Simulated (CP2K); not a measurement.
# C2H2ClNO (SMILES ClC1=NCO1) at GFN1-xTB

What is the energy difference between two shapes of C2H2ClNO at GFN1-xTB? 

Program for the calculation: CP2K 2026.2.

6 further runs of the same task are left out: 2 that didn't finish, 4 set aside as unsound or not needed.

## 1. The structure to begin with

The species is C2H2ClNO (7 atoms), meant as a singlet with charge 0. SMILES: `ClC1=NCO1`. The shape is that of a GFN2-xTB optimisation.

Bond lengths: Cl1–C2 1.665 Å, C2–N3 1.285 Å, N3–C4 1.461 Å, C2–O5 1.353 Å, C4–O5 1.446 Å, C4–H6 1.088 Å, C4–H7 1.088 Å. Some angles: Cl1–C2–N3 133.5°, Cl1–C2–O5 124.4°, N3–C2–O5 102.1°, C2–N3–C4 84.9°, N3–C4–O5 89.8°, C2–O5–C4 83.2°, N3–C4–H6 114.5°, N3–C4–H7 114.5°, O5–C4–H6 112.2°, O5–C4–H7 112.2°.

## 2. A single-point energy at GFN1-xTB

mol.inp reads:

```
&GLOBAL
  PROJECT_NAME mol
  RUN_TYPE ENERGY
  PRINT_LEVEL MEDIUM
&END GLOBAL

&FORCE_EVAL
  METHOD QS
  &DFT
    &QS
      METHOD XTB
      EPS_DEFAULT 1.0E-10
      &XTB
        GFN_TYPE 1
        CHECK_ATOMIC_CHARGES F
      &END XTB
    &END QS
    &POISSON
      PERIODIC NONE
      POISSON_SOLVER ANALYTIC
    &END POISSON
    &SCF
      SCF_GUESS ATOMIC
      EPS_SCF 1.0E-06
      MAX_SCF 80
      ADDED_MOS 8
      &DIAGONALIZATION
        ALGORITHM STANDARD
      &END DIAGONALIZATION
      &MIXING
        METHOD BROYDEN_MIXING
        ALPHA 0.2
        NBUFFER 8
      &END MIXING
      &SMEAR ON
        METHOD FERMI_DIRAC
        ELECTRONIC_TEMPERATURE [K] 300
      &END SMEAR
    &END SCF
    &PRINT
      &MOMENTS
        PERIODIC F
        REFERENCE COM
        MAX_MOMENT 1
      &END MOMENTS
      &MO ON
        ENERGIES T
        OCCUPATION_NUMBERS T
        NDIGITS 6
        &EACH
          QS_SCF 0
        &END EACH
        ADD_LAST NUMERIC
      &END MO
      &HIRSHFELD OFF
      &END HIRSHFELD
    &END PRINT
  &END DFT
  &SUBSYS
    &CELL
      ABC 14 12.6 11.9
      PERIODIC NONE
    &END CELL
    &COORD
      Cl     4.998585     5.009385     5.386605
      C      6.427395     5.802035     5.707015
      N      7.175795     6.587665     5.019015
      C      8.018875     6.618675     6.212105
      O      7.096095     5.728975     6.880985
      H      8.076885     7.590615     6.697935
      H      9.001415     6.169785     6.082515
    &END COORD
  &END SUBSYS
&END FORCE_EVAL
```

The run is started by

```sh
$ OMP_NUM_THREADS=1 cp2k.psmp mol.inp > mol.out
```

What it wrote, shortened:

```text
CP2K| version string:                                       CP2K version 2026.2
[...]
 GLOBAL| Method name                                                        CP2K
[...]
 GLOBAL| Run type                                                         ENERGY
[...]
                             - Atoms:                                          7
[...]
                             - Spherical basis functions:                     29
[...]
 Number of electrons:                                                         28
[...]
     1 NoMix/Diag. 0.20E+00    0.0     1.23990222       -17.0709432102 -1.71E+01
[...]
    45 Broy./Diag. 0.20E+00    0.0     0.00000085       -17.4008830620  1.15E-06
  *** SCF run converged in    45 steps ***
[...]
  Fermi energy:                                                -0.30166195488590
[...]
 TB_DIPOLE| Moment [Debye]          0.72790739       0.39624119       0.17363223
 TB_DIPOLE| Derivative [a.u.]       0.00000000       0.00000000       0.00000000
[...]
 ENERGY| Total FORCE_EVAL ( QS ) energy [hartree]            -17.400883062040670
[...]
```

Wall time 0.63 s (1 thread of Arm Neoverse N1, shared host); peak memory 0.15 GiB.

## 3. The distorted shape, same level

qs.inp reads:

```
&GLOBAL
   PROJECT qs
   RUN_TYPE ENERGY
   PRINT_LEVEL MEDIUM
&END GLOBAL

&FORCE_EVAL
   METHOD QS
   &DFT
      # Quickstep
      &QS
         METHOD XTB
         EPS_DEFAULT 1.0E-10
         &XTB
            GFN_TYPE 1
            CHECK_ATOMIC_CHARGES F
         &END XTB
      &END QS
      &POISSON
         PERIODIC NONE
         POISSON_SOLVER ANALYTIC
      &END POISSON
      &SCF
         SCF_GUESS ATOMIC
         EPS_SCF 1.0E-06
         MAX_SCF 80
         ADDED_MOS 8
         &DIAGONALIZATION
            ALGORITHM STANDARD
         &END DIAGONALIZATION
         &MIXING
            METHOD BROYDEN_MIXING
            ALPHA 0.2
            NBUFFER 8
         &END MIXING
         &SMEAR ON
            METHOD FERMI_DIRAC
            ELECTRONIC_TEMPERATURE [K] 300
         &END SMEAR
      &END SCF
      # extra output
      &PRINT
         &MOMENTS
            PERIODIC F
            REFERENCE COM
            MAX_MOMENT 1
         &END MOMENTS
         &MO ON
            ENERGIES T
            OCCUPATION_NUMBERS T
            NDIGITS 6
            &EACH
               QS_SCF 0
            &END EACH
            ADD_LAST NUMERIC
         &END MO
         &HIRSHFELD OFF
         &END HIRSHFELD
      &END PRINT
   &END DFT
   &SUBSYS
      &CELL
         ABC 14.1 12.5 11.9
         PERIODIC NONE
      &END CELL
      &COORD
         Cl     5.013252     4.977662     5.355032
         C      6.471907     5.742104     5.714054
         N      7.182790     6.554056     5.009629
         C      8.076055     6.564746     6.235646
         O      7.116930     5.633958     6.890371
         H      8.099033     7.522338     6.702344
         H      9.086748     6.136332     6.058371
      &END COORD
   &END SUBSYS
&END FORCE_EVAL
```

The run is started by

```sh
$ OMP_NUM_THREADS=1 cp2k.psmp -i qs.inp -o qs.out
```

What it wrote, shortened:

```text
CP2K| version string:                                       CP2K version 2026.2
[...]
 GLOBAL| Method name                                                        CP2K
[...]
 GLOBAL| Run type                                                         ENERGY
[...]
                             - Atoms:                                          7
[...]
                             - Spherical basis functions:                     29
[...]
 Number of electrons:                                                         28
[...]
     1 NoMix/Diag. 0.20E+00    0.0     1.25840357       -17.0498260876 -1.70E+01
[...]
    41 Broy./Diag. 0.20E+00    0.0     0.00000027       -17.3972618611  3.24E-06
  *** SCF run converged in    41 steps ***
[...]
  Fermi energy:                                                -0.30294583954146
[...]
 TB_DIPOLE| Moment [Debye]          0.97098569       0.48197313       0.25123837
 TB_DIPOLE| Derivative [a.u.]       0.00000000       0.00000000       0.00000000
[...]
 ENERGY| Total FORCE_EVAL ( QS ) energy [hartree]            -17.397261861145552
[...]
```

Run time: 0.62 s. Hardware: 1 thread of Arm Neoverse N1, shared host; peak memory 0.15 GiB.

## 4. Summary of results

Level: GFN1-xTB.

```
                                                  quantity         value
                                 first shape: total energy  -17.40088 Eh
    first shape: dipole moment (from atomic charges alone)        0.85 D
                                  first shape: HOMO energy     -12.07 eV
                                  first shape: LUMO energy      -7.31 eV
                                first shape: HOMO–LUMO gap       4.75 eV
                            first shape: dispersion energy  -5.30 kJ/mol
                             distorted shape: total energy  -17.39726 Eh
distorted shape: dipole moment (from atomic charges alone)        1.11 D
                              distorted shape: HOMO energy     -12.10 eV
                              distorted shape: LUMO energy      -7.35 eV
                            distorted shape: HOMO–LUMO gap       4.75 eV
                        distorted shape: dispersion energy  -5.30 kJ/mol
                    energy change with the atoms displaced      0.099 eV
```

In words: With the atoms displaced the energy rises by 0.10 eV (2.3 kcal/mol). The first shape isn't relaxed at this level, so the change isn't measured from a minimum. The dipole (first shape) comes from point charges on the atoms alone, without atomic dipoles, so it is partial. The dipole (distorted shape) comes from point charges on the atoms alone, without atomic dipoles, so it is partial.
